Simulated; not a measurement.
Strength of the C–H bond: C4H6 → C4H5 + H

Species: C4H6 (2-butyne) `CC#CC`, singlet; C4H5 (but-2-yn-1-yl radical) `[CH2]C#CC`, doublet; H atom, doublet. 

Shapes, held fixed at every level: PBE0-D4/def2-TZVP. Programs: an electronic-structure code. Electronic energies: no zero-point or thermal term.

| level | kind | ΔE (kJ/mol) | core time (sum over the molecules) |
| --- | --- | --- | --- |
| HF/def2-SVP | Hartree–Fock | +303.5 | – |
| HF/def2-TZVPP | Hartree–Fock | +302.5 | – |
| r2SCAN-D4/def2-TZVPP | meta-GGA | +378.2 | 30 s |
| B3LYP-D4/def2-TZVPP | global hybrid | +393.7 | 29 s |
| r2SCAN0-D4/def2-TZVPP | global hybrid | +382.7 | 37 s |
| wB97M-V/def2-TZVPP | range-separated hybrid | +408.5 | 39 s |
| wB97X-V/def2-TZVPP | range-separated hybrid | +406.6 | 41 s |
| B2PLYP/def2-TZVPP | double hybrid | +402.0 | 20 s |

B2PLYP/def2-TZVPP gives ΔE = +402.0 kJ/mol; the levels span +302.5 to +408.5. The median of the levels is +388.2. Hartree–Fock misses the correlation of the pair that is broken and comes out low. No measured value is set beside it here. Spin contamination: C4H5 (⟨S²⟩ up to 0.94). Open shells run unrestricted unless RO is named. Core time is wall time times threads, on shared x86 and Arm servers, and rough.

Cost: 25 timed runs behind this (inputs of 8 to 11 atoms) took 0.9 s to 7 min of wall time each (median 6.5 s), on 2 to 4 threads of Intel Xeon Platinum 8488C (where recorded), plus one NVIDIA H100 GPU for one of the runs. Some hosts and some GPUs were shared, so the times are rough. The program was a development build.
